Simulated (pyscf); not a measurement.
PySCF, gas phase, ωB97X-D3(BJ)/def2-SVP geometries. MP2 and CC: frozen core, UHF for open shells. ΔMP2 is the change of the MP2 total energy from the triple- to the quadruple-zeta basis.

### Question
For cyclic C₄H₄ (SMILES C12C3C1C23) → cyclic C₄H₄ (SMILES [C]1C2CC12) [singlet], a rearrangement (singlet surface; C–C, C–H broken, C–H formed), PBE/def2-TZVP gives ΔE‡ = 143.0 kJ/mol and ΔE = -8.4 kJ/mol (zero: the reactant's lowest minimum found). In which direction and how far do r²SCAN/def2-TZVP, ωB97M-D3(BJ)/def2-TZVP, CCSD(T)/def2-TZVPP + ΔMP2(QZVPP) move these?

### Answer
r²SCAN: ΔE‡ = 140.3 kJ/mol, ΔE = -21.1 kJ/mol; ωB97M-D3(BJ): ΔE‡ = 142.9 kJ/mol, ΔE = -37.7 kJ/mol; CCSD(T): ΔE‡ = 142.7 kJ/mol, ΔE = -39.8 kJ/mol. PBE's barrier matches one of them and lies within 2.6 kJ/mol of the others. Its reaction energy lies over all of them, by 12.6 to 31.4 kJ/mol. cyclic C₄H₄ (SMILES C12C3C1C23) lies 238.2 kJ/mol over its isomer HC≡C–CH=CH₂, and others may lie lower still (electronic energy, ωB97M-D3(BJ)). cyclic C₄H₄ (SMILES [C]1C2CC12) [singlet] lies 200.6 kJ/mol over its isomer HC≡C–CH=CH₂, and others may lie lower still (electronic energy, ωB97M-D3(BJ)). This is the saddle that the search found; another between the same sides may lie lower. The CCSD(T) − MP2 part came from the unnamed code, without density fitting, on the same reference.
